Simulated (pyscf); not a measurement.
Structures and frequencies: ωB97X-D3(BJ)/def2-SVP in PySCF.

For `[OH][VH]([Cl])([Cl])[Cl]` → `[O]=[V]([Cl])([Cl])[Cl]` + `[H][H]`, an elimination (singlet surface; H–O, H–V broken, H–H formed), PBE/def2-TZVP gives ΔE‡ = 0.70 eV and ΔE = -1.11 eV (zero: the reactant's lowest minimum found). In which direction and how far do B3LYP-D3(BJ)/def2-TZVP, M06-2X/def2-TZVP, ωB97M-D3(BJ)/def2-TZVP move these?

B3LYP-D3(BJ): ΔE‡ = 1.01 eV, ΔE = -1.02 eV; M06-2X: ΔE‡ = 1.31 eV, ΔE = -0.79 eV; ωB97M-D3(BJ): ΔE‡ = 1.14 eV, ΔE = -0.90 eV. PBE's barrier lies under all of them, by 0.31 to 0.61 eV. Its reaction energy lies under all of them, by 0.09 to 0.32 eV. The upper end of both ranges is M06-2X, which was fitted for main-group chemistry and not for transition metals such as vanadium. Low barriers are usual for a GGA, whose delocalisation error favours stretched bonds. At the saddle there is also a short H–V contact that neither side keeps. The same reactants have a lower exit, to [HO–V(Cl)(Cl)–Cl]• + H• (no saddle counted: cutting one bond costs +0.74 eV at ωB97M-D3(BJ)/def2-TZVP, against +1.14 eV here). One saddle was located; it need not be the lowest between these sides.
